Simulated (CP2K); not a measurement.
# AlH3O (AlH2(OH)) at GFN1-xTB

Aim: the energy change on altering one bond length of AlH3O (AlH2(OH)) at GFN1-xTB, from 2 runs. 

Program for the calculation: CP2K 2026.2.

1 further run of the same task is left out (set aside as unsound or not needed).

### Step 1. The system as given

The species is AlH3O (5 atoms), meant as a singlet with charge 0. SMILES: `[H][Al]([H])[OH]`. The shape comes from GFN2-xTB, which is rough for such elements, and wasn't checked as a minimum.

Bond lengths: Al1–O4 1.636 Å, Al1–H2 1.532 Å, Al1–H3 1.531 Å, O4–H5 0.949 Å. Angles: Al1–O4–H5 179.6°, H2–Al1–O4 120.0°, H3–Al1–O4 120.0°, H2–Al1–H3 120.0°.

### Step 2. Energy and forces at GFN1-xTB

job.inp

```
&GLOBAL
  PROJECT_NAME job
  RUN_TYPE ENERGY_FORCE
  PRINT_LEVEL MEDIUM
&END GLOBAL

&FORCE_EVAL
  METHOD Quickstep
  &DFT
    &QS
      METHOD XTB
      EPS_DEFAULT 1.0E-10
      &XTB
        GFN_TYPE TBLITE
        &TBLITE
          METHOD GFN1
        &END TBLITE
        CHECK_ATOMIC_CHARGES F
      &END XTB
    &END QS
    &POISSON
      PERIODIC NONE
      POISSON_SOLVER ANALYTIC
    &END POISSON
    &SCF
      SCF_GUESS ATOMIC
      EPS_SCF 1.0E-06
      MAX_SCF 150
      ADDED_MOS 8
      &DIAGONALIZATION
        ALGORITHM STANDARD
      &END DIAGONALIZATION
      &MIXING
        METHOD DIRECT_P_MIXING
        ALPHA 0.4
      &END MIXING
      &SMEAR ON
        METHOD FERMI_DIRAC
        ELECTRONIC_TEMPERATURE [K] 300
      &END SMEAR
    &END SCF
    &PRINT
      &MOMENTS
        PERIODIC F
        REFERENCE COM
        MAX_MOMENT 1
      &END MOMENTS
      &MO ON
        ENERGIES T
        OCCUPATION_NUMBERS T
        NDIGITS 6
        &EACH
          QS_SCF 0
        &END EACH
        ADD_LAST NUMERIC
      &END MO
      &HIRSHFELD OFF
      &END HIRSHFELD
    &END PRINT
  &END DFT
  &SUBSYS
    &CELL
      ABC 14.8 15.5 12.7
      PERIODIC NONE
    &END CELL
    &COORD
      Al     0.271770     0.451120    -0.109270
      H      1.798980     0.417230    -0.221380
      H     -0.481020     1.769010    -0.311810
      O     -0.555450    -0.920030     0.226660
      H     -1.034280    -1.717330     0.415800
    &END COORD
    &TOPOLOGY
      &CENTER_COORDINATES
      &END CENTER_COORDINATES
    &END TOPOLOGY
  &END SUBSYS
  &PRINT
    &FORCES ON
    &END FORCES
  &END PRINT
&END FORCE_EVAL
```

Run with:

```
OMP_NUM_THREADS=1 cp2k.psmp job.inp > job.out
```

What it wrote:

```text
CP2K| version string:                                       CP2K version 2026.2
[...]
 GLOBAL| Method name                                                        CP2K
[...]
 GLOBAL| Run type                                                   ENERGY_FORCE
[...]
                             - Atoms:                                          5
[...]
                             - Spherical basis functions:                     19
[...]
 Number of electrons:                                                         12
[...]
  *** SCF run converged in    12 steps ***
[...]
  Fermi energy:                                                -0.22649700220847
[...]
 TB_DIPOLE| Moment [Debye]         -0.26007594      -0.43595900       0.09633170
 TB_DIPOLE| Derivative [a.u.]       0.00000000       0.00000000       0.00000000
[...]
 ENERGY| Total FORCE_EVAL ( QS ) energy [hartree]             -7.658054428894208
 FORCES| Atomic forces [hartree/bohr]
 FORCES|   Atom     x               y               z               |f|
 FORCES|      1  1.39077849E-02  2.29356409E-02 -5.62719566E-03   2.74068501E-02
 FORCES|      2 -2.44842270E-03 -4.75462370E-03  1.14739612E-03   5.46971097E-03
 FORCES|      3 -3.10186184E-03 -4.30760687E-03  1.10975449E-03   5.42296772E-03
 FORCES|      4 -7.37703100E-03 -1.22477767E-02  2.91190467E-03   1.45913608E-02
 FORCES|      5 -9.80469341E-04 -1.62563361E-03  4.58140384E-04   1.95292021E-03
 FORCES| Sum    -1.36609474E-17  1.40946282E-17 -1.02999206E-18
 FORCES| Total atomic force                                       1.96555568E-17
[...]
```

It took 0.3 s on 1 thread of Arm Neoverse V1, shared host.

### Step 3. The distorted shape

qs.inp

```
&GLOBAL
   PROJECT qs
   RUN_TYPE ENERGY_FORCE
   PRINT_LEVEL MEDIUM
&END GLOBAL
&FORCE_EVAL
   METHOD QUICKSTEP
   &DFT
      CHARGE 0
      MULTIPLICITY 1
      &QS
         METHOD XTB
         EPS_DEFAULT 1.0E-10
         &XTB
            GFN_TYPE TBLITE
            &TBLITE
               METHOD GFN1
            &END TBLITE
            CHECK_ATOMIC_CHARGES F
         &END XTB
      &END QS
      &POISSON
         PERIODIC NONE
         POISSON_SOLVER ANALYTIC
      &END POISSON
      &SCF
         SCF_GUESS ATOMIC
         EPS_SCF 1.0E-06
         MAX_SCF 150
         ADDED_MOS 8
         &DIAGONALIZATION
            ALGORITHM STANDARD
         &END DIAGONALIZATION
         &MIXING
            METHOD DIRECT_P_MIXING
            ALPHA 0.4
         &END MIXING
         &SMEAR ON
            METHOD FERMI_DIRAC
            ELECTRONIC_TEMPERATURE [K] 300
         &END SMEAR
      &END SCF
      &PRINT
         &MOMENTS
            PERIODIC F
            REFERENCE COM
            MAX_MOMENT 1
         &END MOMENTS
         &MO ON
            ENERGIES T
            OCCUPATION_NUMBERS T
            NDIGITS 6
            &EACH
               QS_SCF 0
            &END EACH
            ADD_LAST NUMERIC
         &END MO
         &HIRSHFELD OFF
         &END HIRSHFELD
      &END PRINT
   &END DFT
   &SUBSYS
      &CELL
         ABC [angstrom] 15 15.8 12.8
         PERIODIC NONE
      &END CELL
      &COORD
         Al     0.439336     0.730134    -0.175459
         H      1.966546     0.696244    -0.287569
         H     -0.313454     2.048024    -0.377999
         O     -0.387884    -0.641016     0.160471
         H     -1.034280    -1.717330     0.415800
      &END COORD
      &TOPOLOGY
         &CENTER_COORDINATES
         &END CENTER_COORDINATES
      &END TOPOLOGY
   &END SUBSYS
   &PRINT
      &FORCES ON
      &END FORCES
   &END PRINT
&END FORCE_EVAL
```

Run with:

```
OMP_NUM_THREADS=1 cp2k.psmp qs.inp > qs.out
```

What it wrote:

```text
CP2K| version string:                                       CP2K version 2026.2
[...]
 GLOBAL| Method name                                                        CP2K
[...]
 GLOBAL| Run type                                                   ENERGY_FORCE
[...]
                             - Atoms:                                          5
[...]
                             - Spherical basis functions:                     19
[...]
 Number of electrons:                                                         12
[...]
  *** SCF run converged in    13 steps ***
[...]
  Fermi energy:                                                -0.25379876546860
[...]
 TB_DIPOLE| Moment [Debye]         -0.50793895      -0.84795234       0.19454344
 TB_DIPOLE| Derivative [a.u.]       0.00000000       0.00000000       0.00000000
[...]
 ENERGY| Total FORCE_EVAL ( QS ) energy [hartree]             -7.607194251868272
 FORCES| Atomic forces [hartree/bohr]
 FORCES|   Atom     x               y               z               |f|
 FORCES|      1  1.26783516E-02  2.08753289E-02 -5.14139993E-03   2.49590455E-02
 FORCES|      2 -2.33115687E-03 -5.05664778E-03  1.20027059E-03   5.69601866E-03
 FORCES|      3 -3.42858233E-03 -4.35320319E-03  1.14639459E-03   5.65860189E-03
 FORCES|      4 -6.58546151E-02 -1.09587432E-01  2.60335262E-02   1.30475975E-01
 FORCES|      5  5.89360027E-02  9.81219536E-02 -2.32387914E-02   1.16796454E-01
 FORCES| Sum     2.08166817E-17 -1.38777878E-17  1.73472348E-17
 FORCES| Total atomic force                                       3.04442734E-17
[...]
```

Run time: 0.3 s. Hardware: 1 thread of Arm Neoverse V1, shared host.

### Step 4. Summary of results

Level: GFN1-xTB.

```
                                                         quantity        value
                                        first shape: total energy  -7.65805 Eh
           first shape: dipole moment (from atomic charges alone)       0.52 D
                                         first shape: HOMO energy    -11.77 eV
                                         first shape: LUMO energy     -5.25 eV
                                       first shape: HOMO–LUMO gap      6.52 eV
                            first shape: largest force on an atom   1.409 eV/Å
                                    distorted shape: total energy  -7.60719 Eh
       distorted shape: dipole moment (from atomic charges alone)       1.01 D
                                     distorted shape: HOMO energy    -11.67 eV
                                     distorted shape: LUMO energy     -5.99 eV
                                   distorted shape: HOMO–LUMO gap      5.68 eV
                        distorted shape: largest force on an atom   6.709 eV/Å
energy change with the O4–H5 bond stretched from 0.949 to 1.281 Å     1.384 eV
```

In words: With the O4–H5 bond stretched from 0.949 to 1.281 Å the energy rises by 1.38 eV (134 kJ/mol). The first shape isn't relaxed at this level, so the change isn't measured from a minimum. The largest force (first shape) is 1.41 eV/Å: the shape isn't a stationary point for this species at this level. The dipole (first shape) comes from point charges on the atoms alone, without atomic dipoles, so it is partial. The dipole (distorted shape) comes from point charges on the atoms alone, without atomic dipoles, so it is partial.
